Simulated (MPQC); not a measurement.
# BH5S (SMILES [BH3-][SH2+]) at 5 levels

Wanted: a comparison of 5 runs (HF/STO-3G, HF/3-21G, HF/def2-SVP, PBE/6-31G*, PBE0/def2-SVP) of BH5S. 

The results are computed with MPQC 2.3.1.

## Step 1: The system as given

BH5S: 7 atoms, total charge 0, spin state singlet. SMILES: `[BH3-][SH2+]`. The shape is that of a PBE0-D4/def2-TZVP optimisation.

Bond lengths: B1–S2 1.975 Å, B1–H3 1.207 Å, B1–H4 1.203 Å, B1–H5 1.207 Å, S2–H6 1.346 Å, S2–H7 1.346 Å. Angles: B1–S2–H6 103.7°, B1–S2–H7 103.7°, S2–B1–H3 100.3°, S2–B1–H4 107.0°, S2–B1–H5 100.3°, H6–S2–H7 92.5°, H3–B1–H4 116.2°, H3–B1–H5 113.7°, H4–B1–H5 116.2°.

## Step 2: Energy and gradient at HF/STO-3G (run 1)

Input file input.in:

```
% BH5S
molecule<Molecule>: (
  symmetry = c1
  unit = bohr
  { atoms geometry } = {
    B  [ -0.99324005    -0.87210861    -0.95298888 ]
    S  [ 1.07449827     1.84739626     0.54972133 ]
    H  [ -3.06740345     0.06878603    -0.81541682 ]
    H  [ -0.65082168    -2.73556754     0.30178926 ]
    H  [ -0.14248535    -0.91103696    -3.06986009 ]
    H  [ 0.54046167     1.70793447     3.03282146 ]
    H  [ 3.35501976     0.76628394     0.86719532 ]
  }
)
basis<GaussianBasisSet>: (
  name = "STO-3G"
  molecule = $:molecule
  basisdir = "."
  puream = yes
)
mpqc: (
  checkpoint = no
  savestate = no
  restart = no
  do_energy = yes
  do_gradient = yes
  optimize = no
  mole<CLHF>: (
    molecule = $:molecule
    basis = $:basis
    total_charge = 0
    memory = 1000000000
    print_evals = yes
    print_npa = yes
    maxiter = 120
    value_accuracy = 1e-08
    guess_wavefunction<CLHF>: (
      molecule = $:molecule
      total_charge = 0
      memory = 1000000000
      value_accuracy = 1e-3
      basis<GaussianBasisSet>: (
        name = "STO-3G"
        molecule = $:molecule
      )
    )
  )
)
```

The basis set STO-3G is read from a file made from the Basis Set Exchange's data (not shown).

Command:

```console
$ mpqc input.in > input.out
```

Standard output:

```text
MPQC: Massively Parallel Quantum Chemistry
[...]
      CLSCF::init: total charge = 0
[...]
      nbasis = 19
[...]
      iter     1 energy = -419.9475071604 delta = 4.70212e-01
[...]
  LUMO is    14   A =   0.366683
  total scf energy = -420.4206531163
[...]
Value of the MolecularEnergy: -420.4206531163
  Gradient of the MolecularEnergy:
      1    0.0181790064
      2    0.0104281522
      3    0.0190079894
      4   -0.0167168365
      5   -0.0045117273
      6   -0.0197542668
      7   -0.0251184611
      8    0.0166867282
      9    0.0013764994
     10    0.0031198386
     11   -0.0237073922
     12    0.0143864200
[...]
      symmetry = c1
[...]
```

It took 0.22 s on 1 thread of Arm Neoverse V1, shared host.

## Step 3: Energy and forces at HF/3-21G (run 2)

Input file input.in:

```
% BH5S
molecule<Molecule>: (
   symmetry = c1
   unit = angstrom
   { atoms geometry } = {
      B  [ -0.525600    -0.461500    -0.504300 ]
      S  [ 0.568600     0.977600     0.290900 ]
      H  [ -1.623200     0.036400    -0.431500 ]
      H  [ -0.344400    -1.447600     0.159700 ]
      H  [ -0.075400    -0.482100    -1.624500 ]
      H  [ 0.286000     0.903800     1.604900 ]
      H  [ 1.775400     0.405500     0.458900 ]
   }
)
basis<GaussianBasisSet>: (
   name = "3-21G"
   molecule = $:molecule
   basisdir = "."
   puream = yes
)
mpqc: (
   checkpoint = no
   savestate = no
   restart = no
   do_energy = yes
   do_gradient = yes
   optimize = no
   mole<CLHF>: (
      molecule = $:molecule
      basis = $:basis
      total_charge = 0
      memory = 1000000000
      print_evals = yes
      print_npa = yes
      maxiter = 120
      value_accuracy = 1e-08
      guess_wavefunction<CLHF>: (
         molecule = $:molecule
         total_charge = 0
         memory = 1000000000
         value_accuracy = 1e-3
         basis<GaussianBasisSet>: (
            name = "STO-3G"
            molecule = $:molecule
         )
      )
   )
)
```

The basis set 3-21G is read from a file made from the Basis Set Exchange's data (not shown).

Command:

```console
$ mpqc input.in > input.out
```

Standard output:

```text
MPQC: Massively Parallel Quantum Chemistry
[...]
      CLSCF::init: total charge = 0
[...]
      nbasis = 19
[...]
      iter     1 energy = -419.9475072528 delta = 4.70212e-01
[...]
  LUMO is    14   A =   0.139743
  total scf energy = -422.9350079433
[...]
Value of the MolecularEnergy: -422.9350079433
  Gradient of the MolecularEnergy:
      1    0.0231316433
      2    0.0218097757
      3    0.0205348141
      4   -0.0246356889
      5   -0.0216892609
      6   -0.0225628881
      7   -0.0021211361
      8    0.0045255373
      9    0.0003465077
     10   -0.0001298797
     11   -0.0030973778
     12    0.0011952629
[...]
      symmetry = c1
[...]
```

It took 0.74 s on 1 thread of Arm Neoverse V1, shared host.

Runs 3 to 4 aren't shown in full; the table further down has their settings and results.

## Step 4: Energy and forces at PBE0/def2-SVP (run 5)

Input file mol.in:

```
% emacs should use -*- KeyVal -*- mode
molecule<Molecule>: (
  symmetry = c1
  unit = angstrom
  { atoms geometry } = {
    B  [ -0.525600    -0.461500    -0.504300 ]
    S  [ 0.568600     0.977600     0.290900 ]
    H  [ -1.623200     0.036400    -0.431500 ]
    H  [ -0.344400    -1.447600     0.159700 ]
    H  [ -0.075400    -0.482100    -1.624500 ]
    H  [ 0.286000     0.903800     1.604900 ]
    H  [ 1.775400     0.405500     0.458900 ]
  }
)
basis<GaussianBasisSet>: (
  name = "def2-SVP"
  molecule = $:molecule
  basisdir = "."
  puream = yes
)
mpqc: (
  checkpoint = no
  savestate = no
  restart = no
  do_energy = yes
  do_gradient = yes
  optimize = no
  mole<CLKS>: (
    molecule = $:molecule
    basis = $:basis
    total_charge = 0
    memory = 1000000000
    print_evals = yes
    print_npa = yes
    maxiter = 120
    value_accuracy = 1e-08
    functional<SumDenFunctional>: (
      a0 = 0.25
      coefs = [ 0.75 1 ]
      funcs: [ <PBEXFunctional>: () <PBECFunctional>: () ]
    )
    integrator<RadialAngularIntegrator>: ( grid = xfine )
    guess_wavefunction<CLHF>: (
      molecule = $:molecule
      total_charge = 0
      memory = 1000000000
      value_accuracy = 1e-3
      basis<GaussianBasisSet>: (
        name = "3-21G"
        molecule = $:molecule
      )
    )
  )
)
```

The basis set def2-SVP is read from a file made from the Basis Set Exchange's data (not shown).

Command:

```console
$ mpqc mol.in > mol.out
```

Standard output:

```text
MPQC: Massively Parallel Quantum Chemistry
[...]
      CLSCF::init: total charge = 0
[...]
      nbasis = 32
[...]
      iter     1 energy = -422.3808999569 delta = 2.37466e-01
[...]
  Integrated electron density error = 0.000251419937
  iter     1 energy = -425.6155432810 delta = 1.47666e-01
  Integrated electron density error = -0.000026723291
  iter     2 energy = -425.6795688713 delta = 1.69521e-02
[...]
  Integrated electron density error = 0.000000066848
  iter    10 energy = -425.6872929540 delta = 2.27259e-07
  Integrated electron density error = 0.000000066849
  iter    11 energy = -425.6872929540 delta = 5.81676e-08
  Integrated electron density error = 0.000000066850
  iter    12 energy = -425.6872929540 delta = 2.12367e-08
[...]
  LUMO is    14   A =   0.000908
  total scf energy = -425.6872929540
[...]
  Integrated electron density error = 0.000000065140
  Total Gradient:
[...]
Value of the MolecularEnergy: -425.6872929540
  Gradient of the MolecularEnergy:
      1   -0.0004118814
      2   -0.0011297632
      3   -0.0000450003
      4    0.0011853787
      5   -0.0035007677
      6    0.0030498104
      7    0.0045474222
      8   -0.0017426497
      9   -0.0001134307
     10   -0.0006952969
     11    0.0046429580
     12   -0.0029084169
[...]
        symmetry = c1
[...]
```

Run time: 36 s. Hardware: 1 thread of Arm Neoverse V1, shared host; peak memory 0.21 GiB.

## Step 5: Overview of the runs

| run | level | integration grid | starting guess | energy (Eh) | HOMO energy (eV) | LUMO energy (eV) | HOMO–LUMO gap (eV) | wall time |
| --- | --- | --- | --- | --- | --- | --- | --- | --- |
| 1 | HF/STO-3G | – | STO-3G | -420.420653 | -10.00 | 9.98 | 19.98 | 0.22 s |
| 2 | HF/3-21G | – | STO-3G | -422.935008 | -11.72 | 3.80 | 15.52 | 0.74 s |
| 3 | HF/def2-SVP | – | STO-3G | -424.940014 | -11.63 | 3.52 | 15.15 | 4.8 s |
| 4 | PBE/6-31G* (spherical functions) | xfine | STO-3G | -425.755491 | -6.76 | -1.12 | 5.64 | 27 s |
| 5 | PBE0/def2-SVP | xfine | 3-21G | -425.687293 | -8.23 | 0.02 | 8.25 | 36 s |

## Step 6: Results

| quantity | value |
| --- | --- |
| run 5: total energy | -425.68729 Eh |
| run 5: HOMO energy | -8.23 eV |
| run 5: LUMO energy | 0.02 eV |
| run 5: HOMO–LUMO gap | 8.25 eV |
| run 5: largest force on an atom | 0.284 eV/Å |

**Reading.** The HOMO–LUMO gap runs from 5.64 eV (PBE/6-31G*) to 19.98 eV (HF/STO-3G). The two ends differ in method and basis. Totals of different functionals can't be ranked against each other. In run 1 the basis is minimal, so the values are rough. All runs together took 68 s, the longest 36 s.
